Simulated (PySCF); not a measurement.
Static response to an electric field

Thioacetone, C₃H₆S.
Numbering: `[CH3:1][C:2]([CH3:3])=[S:4]` (hydrogens: H5, H6, H7 on C1; H8, H9, H10 on C3)

Structure used (PBE0-D3(BJ)/def2-TZVP), in Å, numbered top down from 1:
```xyz
10
C3H6S angstrom
C     -1.2203   -0.1190    0.3251
C     -0.0712    0.3144   -0.5239
C      1.2749   -0.0864   -0.0161
S     -0.2681    1.1664   -1.8870
H     -1.0793    0.2281    1.3547
H     -1.2507   -1.2134    0.3724
H     -2.1669    0.2517   -0.0604
H      2.0582    0.1372   -0.7363
H      1.4834    0.4532    0.9153
H      1.2904   -1.1519    0.2357
```

Level: CAM-B3LYP/aug-cc-pVTZ (PySCF), static field, nuclei fixed, core orbitals frozen in the response. The polarisability tensor in these axes (au):

```
x    59.68  -1.69   1.50
y    -1.69  54.58 -13.80
z     1.50 -13.80  68.60
```

What are the eigenvalues, a third of the trace, and Δα (Δα² = ½Σ(αi − αj)² over the three pairs)?

Principal values 46.08, 59.45 and 77.34 au; mean 60.96 au = 9.03 Å³ = 10.05 × 10⁻⁴⁰ C²·m²/J; Δα = 27.16 au (45 % of the mean).

What is the dipole moment, and where does it point?

(0.36, -1.54, 2.51) D, 2.96 D in size, pointing from the negative to the positive side. Measured along this direction, the outermost atoms are S4 at the negative end and H10 and H5 at the positive end.

Find the Langevin capture rate constant for NH4+ (18.034 u) meeting this molecule (74.019 u), k = 2.342 × 10⁻⁹ cm³/s × √(α in Å³ / reduced mass in u).

The reduced mass is 14.50 u, so k = 1.85 × 10⁻⁹ cm³/s. The formula leaves out the permanent dipole, which adds to the capture rate.

Rayleigh depolarisation ratio (linearly polarised light, static tensor)?

ρ = 3Δα²/(45ᾱ² + 4Δα²) = 2213.5/(167203 + 2951.4) = 0.013.

How large is μ²/3kT at 298 K beside α?

In Gaussian units μ²/3kT = 71.15 Å³ against 9.03 Å³, a ratio of 7.88; the Debye molar polarisation (4π/3)N_A(α + μ²/3kT) is 202.3 cm³/mol, leaving out the vibrational part.

Geometry: PBE0-D3(BJ)/def2-TZVP; no solvent, vibrations or thermal averaging.

These values come from a run that also computed excited states. Hardware: one thread of an Arm Neoverse V2, no GPU, on a shared host. Cost: 32 s of wall time, 1.2 GiB resident at most.
